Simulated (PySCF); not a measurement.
Gas-phase reaction: (CH₃)₂SiF₂ + C₂H₆ + c-Si₃H₆ = 4 CH₃SiH + 2 HF

Method: PySCF energies (xtb for GFN2) plus ideal-gas RRHO corrections (1 bar). † marks an energy on the PBE0/def2-TZVP geometry and frequencies; other levels use their own. MP2 freezes the core. 6-31G* has spherical d functions here. All species are closed-shell singlets. B3LYP is the form with VWN-RPA correlation. c-Si₃H₆, CH₃SiH: computed as isolated molecules; such fragments, hydroxides, amides, oligomers or adducts are transient or little studied in the gas. MP2 isn't extrapolated to the basis-set limit.

```tsv
level	ΔH°(298 K), kJ
B3LYP/6-31G*	(withheld)
BLYP/def2-TZVP†	(withheld)
GFN2-xTB	915
MP2/def2-TZVPP†	1073
PBE/def2-SVP	1083
PBE0/def2-QZVP†	1074
PBE0/def2-SVP†	(withheld)
LDA/def2-TZVP†	(withheld)
```

Complete the blanks.


- B3LYP/6-31G*, ΔH°(298 K), kJ: 1094
- BLYP/def2-TZVP†, ΔH°(298 K), kJ: 965
- PBE0/def2-SVP†, ΔH°(298 K), kJ: 1093
- LDA/def2-TZVP†, ΔH°(298 K), kJ: 1165
